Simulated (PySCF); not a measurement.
Gas-phase reaction: 4 SiHF3 + 2 (CH3)2Si + 2 CHF3 = 3 (CH3)2SiF2 + 3 SiF4

Method: PySCF energies (xtb for GFN2) plus ideal-gas RRHO corrections (1 bar). † marks an energy on the PBE0/def2-TZVP geometry and frequencies; other levels use their own. MP2 freezes the core. All species are closed-shell singlets. No R ln 2 is added for the mirror-image form of (CH3)2Si. (CH3)2Si: computed as isolated molecules; such fragments, hydroxides, amides, oligomers or adducts are transient or little studied in the gas. MP2 isn't extrapolated to the basis-set limit; its ΔH°(298 K) is -1563.0 kJ in def2-SVP and -1736.3 kJ in def2-TZVPP. The harmonic model lacks anharmonicity and excited electronic states, which grow with temperature; levels with a mode under 35 cm⁻¹ are left out. Internal rotation in (CH3)2Si, (CH3)2SiF2 is treated as a harmonic vibration of one conformer, which makes the entropy rough.

ΔH° and ΔS° at 298 K: GFN2-xTB -1128 kJ, -323 J/K; HF/def2-TZVP† -1653 kJ, -360 J/K; M06-2X/def2-TZVP† -1674 kJ, -360 J/K; MP2/def2-TZVPP† -1736 kJ, -360 J/K; PBE/def2-SVP -1431 kJ, -351 J/K; PBE0/def2-QZVP† -1639 kJ, -360 J/K.

Q: With the heat capacities included, give log10 K (1 bar) at 800, 1400, 1600, 2000, 2500 K from GFN2-xTB, HF/def2-TZVP†, M06-2X/def2-TZVP†, MP2/def2-TZVPP†, PBE/def2-SVP, PBE0/def2-QZVP†.

A: 
| T (K) | GFN2-xTB | HF/def2-TZVP† | M06-2X/def2-TZVP† | MP2/def2-TZVPP† | PBE/def2-SVP | PBE0/def2-QZVP† |
|---|---|---|---|---|---|---|
| 800 | 57.2 | 89.7 | 91.1 | 95.2 | 75.7 | 88.8 |
| 1400 | 26.1 | 44.1 | 44.9 | 47.2 | 36.3 | 43.6 |
| 1600 | 20.9 | 36.5 | 37.2 | 39.3 | 29.8 | 36.1 |
| 2000 | 13.8 | 26.0 | 26.6 | 28.2 | 20.7 | 25.6 |
| 2500 | 8.1 | 17.7 | 18.1 | 19.4 | 13.5 | 17.4 |
